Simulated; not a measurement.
Job for the program: R-SVWN5/def2-TZVPPD on SiH4 (SMILES [SiH4]). Files ending in .json are basis or fitting sets from the Basis Set Exchange.

Input:
```yaml
crystal:
  periodic: [false, false, false]
  atoms:
    - {symbol: Si, position_ang: [-0.04987941, 0.04033610, 3.16893319]}
    - {symbol: H, position_ang: [-0.06065315, 0.05825640, 4.65390917]}
    - {symbol: H, position_ang: [0.57128786, -1.23177305, 2.73515491]}
    - {symbol: H, position_ang: [0.74371043, 1.19100532, 2.69085252]}
    - {symbol: H, position_ang: [-1.44587513, 0.11943637, 2.69050937]}
basis:
  gaussian:
    orbitals: def2-TZVPPD.json
hamiltonian:
  xc: {name: SVWN5}
scf: {lower_state_search: off}
```

It printed:

```
Functional definition: SVWN5
[...]
these checks for a lower state are left out or cut short: stability, starts, cluster_reference, orbital_swaps, neighbouring_geometries, increment
integrals: 0.02 GiB planned
541 factors; their error is unknown
mean field: 0.26 GiB planned
mean field evaluation 1: about -7908.6604 eV, gradient 1.6e1 eV
mean field evaluation 2: about -7909.2975 eV, gradient 1.1e1 eV
mean field evaluation 4: about -7909.6787 eV, gradient 1.7e-1 eV
mean field evaluation 8: about -7909.6637 eV, gradient 2.5e-1 eV
mean field -7909.66376244 eV, -290.6747819070 hartree, gradient 7.1e-6 eV, S^2 0.000000; 0 other end points of the search recorded, 0 dependent functions left out
reference -7909.66379459 eV, -290.6747830884 hartree; 9, 9 occupied and 107, 107 virtual orbitals, 541 factors
Total energy: -7909.66379459 eV, -290.6747830884 hartree
Checks for a lower state left out: stability, starts, cluster_reference, orbital_swaps, neighbouring_geometries, increment
```

Self-consistency was reached.

Cost: about 0.8 core-seconds (a rough figure).
